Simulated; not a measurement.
Nudged elastic band run: AlH$_{3}$O$_{2}$

Input file:

```yaml
crystal:
  periodic: [false, false, false]
  atoms:
    - { symbol: Al, position_ang: [-0.462606, 0.32908, -0.099866] }
    - { symbol: O, position_ang: [0.844402, 1.051521, 0.743749] }
    - { symbol: O, position_ang: [-0.513959, -1.286813, -0.672743] }
    - { symbol: H, position_ang: [0.17563, -1.961491, -0.587406] }
    - { symbol: H, position_ang: [-1.728139, 1.230258, -0.373025] }
    - { symbol: H, position_ang: [1.684772, 0.637347, 0.989192] }
magnetization:
  spin_polarized: true
basis:
  gaussian: { orbitals: def2-SVP }
hamiltonian:
  xc: pbe
  dispersion: d4
neb:
  order_check: false
  images: 5
  f_tol: 0.05
  max_iterations: 60
  final_atoms:
    - { symbol: Al, position_ang: [-0.36131379, 0.21503012, -0.09238941] }
    - { symbol: O, position_ang: [1.13290939, 0.52799208, 0.69703537] }
    - { symbol: O, position_ang: [-0.62727812, -1.34642559, -0.74454575] }
    - { symbol: H, position_ang: [0.02938985, -2.05794375, -0.68784864] }
    - { symbol: H, position_ang: [-1.52652651, 1.27584813, -0.26474997] }
    - { symbol: H, position_ang: [1.35291918, 1.385401, 1.0923994] }
  initial_path:
    images:
      - { positions_ang: [[-0.462606, 0.32908, -0.099866], [0.844402, 1.051521, 0.743749], [-0.513959, -1.286813, -0.672743], [0.17563, -1.961491, -0.587406], [-1.728139, 1.230258, -0.373025], [1.684772, 0.637347, 0.989192]] }
      - { positions_ang: [[-0.62422372, 0.26519251, -0.18393379], [0.94055689, 0.82265563, 0.58151215], [-0.4883806, -1.31841157, -0.63248594], [0.30922237, -1.5493981, -0.43244901], [-1.77501426, 1.26296927, -0.36383518], [1.63793933, 0.51689425, 1.03109277]] }
      - { positions_ang: [[-0.78584145, 0.20130502, -0.26800158], [1.03671178, 0.59379026, 0.4192753], [-0.46280221, -1.35001014, -0.59222889], [0.44281474, -1.1373052, -0.27749202], [-1.82188952, 1.29568055, -0.35464535], [1.59110666, 0.3964415, 1.07299354]] }
      - { positions_ang: [[-0.94745917, 0.13741753, -0.35206938], [1.13286668, 0.36492489, 0.25703845], [-0.43722381, -1.3816087, -0.55197183], [0.5764071, -0.72521229, -0.12253503], [-1.86876478, 1.32839182, -0.34545553], [1.54427399, 0.27598876, 1.11489431]] }
      - { positions_ang: [[-0.75207738, 0.16328839, -0.26550939], [1.13288092, 0.41928062, 0.40370409], [-0.50057525, -1.369881, -0.61616314], [0.39406802, -1.16945611, -0.3109729], [-1.75468536, 1.31087726, -0.31855368], [1.48048905, 0.64579284, 1.10739601]] }
      - { positions_ang: [[-0.55669559, 0.18915926, -0.1789494], [1.13289515, 0.47363635, 0.55036973], [-0.56392668, -1.35815329, -0.68035444], [0.21172893, -1.61369993, -0.49941077], [-1.64060593, 1.2933627, -0.29165182], [1.41670411, 1.01559692, 1.09989771]] }
      - { positions_ang: [[-0.36131379, 0.21503012, -0.09238941], [1.13290939, 0.52799208, 0.69703537], [-0.62727812, -1.34642559, -0.74454575], [0.02938985, -2.05794375, -0.68784864], [-1.52652651, 1.27584813, -0.26474997], [1.35291918, 1.385401, 1.0923994]] }
```

Launched with:

```bash
$ dft run input.yaml --threads 2 --pin off --max-ram 3072MiB --backend cpu --events-out ev --progress --plain --runs-dir out
```

Output, in part (warnings, iteration lines, the closing report on the highest movable image, with atoms numbered from 0):

```
NEB end point (image 0): max|allowed force component| = 3.019e-3 eV/Å (the criterion of neb.relax_end_points is 1.000e-2)
NEB end point (image 6): max|allowed force component| = 8.130e-3 eV/Å (the criterion of neb.relax_end_points is 1.000e-2)
NEB iter   1: max|band force component| = 1.291e1 eV/Å  barrier→ = 2.6177 eV  barrier← = 2.6361 eV  Δτ_max = 0.2000 Å  (178 SCF iters)
NEB iter   2: max|band force component| = 2.875e0 eV/Å  barrier→ = 2.1281 eV  barrier← = 2.1465 eV  Δτ_max = 0.2000 Å  (155 SCF iters)
NEB iter   3: max|band force component| = 2.534e0 eV/Å  barrier→ = 1.9232 eV  barrier← = 1.9416 eV  Δτ_max = 0.1878 Å  (147 SCF iters)
NEB iter   4: max|band force component| = 2.209e0 eV/Å  barrier→ = 1.6864 eV  barrier← = 1.7048 eV  Δτ_max = 0.1193 Å  (146 SCF iters)
NEB iter   5: max|band force component| = 2.081e0 eV/Å  barrier→ = 1.3884 eV  barrier← = 1.4068 eV  Δτ_max = 0.1990 Å  (138 SCF iters)
NEB iter   6: max|band force component| = 4.698e0 eV/Å  barrier→ = 1.1936 eV  barrier← = 1.2120 eV  Δτ_max = 0.0983 Å  (144 SCF iters)
NEB iter   7: max|band force component| = 1.618e0 eV/Å  barrier→ = 0.8322 eV  barrier← = 0.8506 eV  Δτ_max = 0.1942 Å  (137 SCF iters)
NEB iter   8: max|band force component| = 1.640e0 eV/Å  barrier→ = 0.6162 eV  barrier← = 0.6346 eV  Δτ_max = 0.1955 Å  (143 SCF iters)
NEB iter   9: max|band force component| = 1.491e0 eV/Å  barrier→ = 0.3578 eV  barrier← = 0.3762 eV  Δτ_max = 0.2000 Å  (135 SCF iters)
NEB iter  10: max|band force component| = 1.679e0 eV/Å  barrier→ = 0.1996 eV  barrier← = 0.2180 eV  Δτ_max = 0.1923 Å  (134 SCF iters)
NEB iter  11: max|band force component| = 1.591e0 eV/Å  barrier→ = 0.0901 eV  barrier← = 0.1085 eV  Δτ_max = 0.1896 Å  (141 SCF iters)
NEB iter  12: max|band force component| = 7.616e-1 eV/Å  barrier→ = 0.1559 eV  barrier← = 0.1743 eV  Δτ_max = 0.1971 Å  (153 SCF iters)
NEB iter  13: max|band force component| = 1.206e0 eV/Å  barrier→ = 0.1875 eV  barrier← = 0.2059 eV  Δτ_max = 0.1902 Å  (142 SCF iters)
NEB iter  14: max|band force component| = 5.569e-1 eV/Å  barrier→ = 0.1367 eV  barrier← = 0.1551 eV  Δτ_max = 0.0737 Å  (145 SCF iters)
NEB iter  15: max|band force component| = 4.056e-1 eV/Å  barrier→ = 0.1078 eV  barrier← = 0.1262 eV  CI = image 3  Δτ_max = 0.1534 Å  (136 SCF iters)
NEB iter  16: max|band force component| = 2.185e-1 eV/Å  barrier→ = 0.0911 eV  barrier← = 0.1095 eV  CI = image 3  Δτ_max = 0.0460 Å  (140 SCF iters)
NEB iter  17: max|band force component| = 9.953e-2 eV/Å  barrier→ = 0.0864 eV  barrier← = 0.1048 eV  CI = image 3  Δτ_max = 0.0240 Å  (139 SCF iters)
NEB iter  18: max|band force component| = 6.199e-2 eV/Å  barrier→ = 0.0855 eV  barrier← = 0.1039 eV  CI = image 3  Δτ_max = 0.0154 Å  (139 SCF iters)
NEB iter  19: max|band force component| = 5.720e-2 eV/Å  barrier→ = 0.0855 eV  barrier← = 0.1039 eV  CI = image 3  Δτ_max = 0.0274 Å  (130 SCF iters)
NEB iter  20: max|band force component| = 3.443e-2 eV/Å  barrier→ = 0.0855 eV  barrier← = 0.1039 eV  CI = image 3  Δτ_max = 0.0000 Å  (259 SCF iters)
Total energy: -10728.90279494 eV, -394.2799054024 hartree
Atom 0 at    -0.430956     0.264906    -0.123708 Å, force    -0.001023     0.000507    -0.000818 eV/Å
Atom 1 at     1.029634     0.901673     0.476881 Å, force    -0.003589    -0.002820     0.000349 eV/Å
Atom 2 at    -0.564823    -1.353159    -0.680905 Å, force     0.003036     0.001618     0.000904 eV/Å
Atom 3 at     0.181217    -1.973314    -0.672962 Å, force    -0.001223    -0.000831    -0.000465 eV/Å
Atom 4 at    -1.723162     1.158069    -0.306170 Å, force     0.000701     0.000125     0.000143 eV/Å
Atom 5 at     1.508190     1.001728     1.306765 Å, force     0.002098     0.001401    -0.000115 eV/Å
Dipole moment:     0.356924    -0.109213     0.320927 e Å
```

It converged. A vibrational analysis at the climbing image gives one clearly imaginary mode, 342i cm⁻¹: a first-order saddle point.

Final band:

```csv
image,path coordinate (Å),energy (kJ/mol)
0,0.00,0.0
1,0.23,1.8
2,0.45,5.9
3,0.68,8.2
4,0.92,5.4
5,1.17,0.4
6,1.42,-1.8
```

Run time: 6.3 min on 2 threads of Intel(R) Xeon(R) Processor @ 2.50GHz (Skylake/Cascade Lake), with other jobs on the host, peak memory 0.14 GiB.
